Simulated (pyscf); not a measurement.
7 gas-phase steps of one pattern: addition across a multiple bond or ene-type step on the singlet surface, Cl–H or F–H broken and Cl–Nb + H–O or Cl–W + H–S or Cl–W + H–Se or F–Mo + H–S or F–W + H–O or F–W + H–Se formed. PySCF, gas phase, ωB97X-D3(BJ)/def2-SVP geometries. Electronic energies in eV, from the separated reactants; ΔE‡ and ΔE at ωB97M-D3(BJ)/def2-TZVP. Rows were drawn at random from the steps of this pattern with a verified saddle, stable references and no exit in the data more than 5 kcal/mol lower.

```json
[
 {"row": "1", "step": "F–W(F)(=S)=S + HCl → F–W(F)(=S)(SH)–Cl", "ΔE": "-0.56", "ΔE‡": "0.62"},
 {"row": "2", "step": "O=W(F)(F)(F)–F + HF -> HO–W(F)(F)(F)(F)–F", "ΔE": "-0.46", "ΔE‡": "0.71"},
 {"row": "3", "step": "O=Nb(Cl)(Cl)–Cl + HCl → HO–Nb(Cl)(Cl)(Cl)–Cl", "ΔE": "-0.16", "ΔE‡": "0.60"},
 {"row": "4", "step": "F–W(F)(F)(F)=Se + HF → F–W(F)(F)(F)(F)–SeH", "ΔE": "-0.04", "ΔE‡": "1.04"},
 {"row": "5", "step": "F–W(F)(F)(F)=S + HCl -> F–W(F)(F)(F)(SH)–Cl", "ΔE": "+0.33", "ΔE‡": "1.26"},
 {"row": "6", "step": "F–W(F)(F)(F)=Se + HCl → F–W(F)(F)(F)(Cl)–SeH", "ΔE": "+0.34", "ΔE‡": "?"},
 {"row": "7", "step": "F–Mo(F)(F)(F)=S + HF -> F–Mo(F)(F)(F)(F)–SH", "ΔE": "+0.58", "ΔE‡": "1.37"}
]
```

Problem. Fit ΔE‡ = a + b·ΔE to the other rows and predict row 6.

Solution. Over the 6 complete rows the means are -0.05 (ΔE) and 0.93 (ΔE‡); least squares gives b = 0.70 and a = 0.97 eV, with residuals of 0.12 eV (root mean square; largest 0.26, row 3). For row 6: 0.97 + 0.70 × (+0.34) = 1.21 eV. The computed barrier is 1.28 eV, 0.07 over the line. The scatter is small against the spread of the barriers (0.60 to 1.37 eV), so the line catches most of the trend in these few rows, though row 3 lies 0.26 eV below it. Each barrier is that of the saddle found. Elements up to Kr have no core potential and no relativistic terms here. Elements past Kr carry the def2 core potentials, without spin-orbit coupling.
